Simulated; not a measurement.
Related cells compared by their volume per atom.

Cell A: Si (diamond, Fd-3m), 2 atoms in the cell, k-point mesh 10×10×10 on the run's own vectors.
```
CELL_PARAMETERS angstrom
      0.00000     2.73485     2.73485
      2.73485     0.00000     2.73485
      2.73485     2.73485     0.00000
ATOMIC_POSITIONS crystal
  Si 0.75000 0.75000 0.75000
  Si 0.50000 0.50000 0.50000
```

Cell B: Si (I4₁/amd), 2 atoms in the cell; this is a cell whose start was taken from, or built on, an entry of a structure database, and that this text hasn't matched to a measured one, k-point mesh 14×14×14 on the run's own vectors.
```xyz
2
Lattice="0.0000 0.0000 2.6701 -2.3984 2.3984 1.3350 -2.3984 -2.3984 1.3350" Properties=species:S:1:pos:R:3 pbc="T T T"
Si     0.0000     0.0000     1.3350
Si    -2.3984     0.0000     3.3376
```

Plane-wave PAW calculations with the program, its PAW set soft_1. Each column's cells are at rest at that level. No structure search was made; lower ones may exist. The meshes named are those of the closing points.

Values (Å³):

```tsv
cell	PBE	r2SCAN (own geometry)
A	20.46	20.17
B	15.36	15.26
```

With PBE the value of A exceeds that of B by 5.1 Å³. With r2SCAN (own geometry) the value of A exceeds that of B by 4.91 Å³.
